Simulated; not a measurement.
A calculation on 1T (CdI2-type) TiTe₂ returned lattice constant a 3.801 Å, lattice parameter c 6.901 Å, formation enthalpy -0.833 eV/atom.

Question: Which level of theory produced these numbers?
(A) r²SCAN
(B) LDA
(C) BLYP
(D) PBEsol-D3(BJ)

Answer: A, r²SCAN

The others give: LDA 3.667 Å, 6.335 Å, -0.732 eV/atom; BLYP 3.905 Å, 11.470 Å, -0.724 eV/atom; PBEsol-D3(BJ) 3.618 Å, 6.224 Å, -0.724 eV/atom.

Unless a cell is named, each level is at its own relaxed cell (BLYP 50.50, LDA 24.59, PBEsol-D3(BJ) 23.53, r²SCAN 28.78 Å³/atom).

Caveats: LDA has no dispersion term either, though it tends to give short spacings of layers, chains or molecules (LDA); an element that serves as reference has a cell well above its measured volume (BLYP); for a layered or molecular solid the relaxed cell lies over 5 % above the published volume, where the minimum can be shallow (r²SCAN, and far more so BLYP, which hardly binds the layers, so that its c means little); the cell comes from a level without a dispersion term, which matters for the spacing of layers, chains or molecules (BLYP, r²SCAN). The program's density-functional and Hartree–Fock values are scalar-relativistic unless marked +SOC, with PAW data made under PBE.
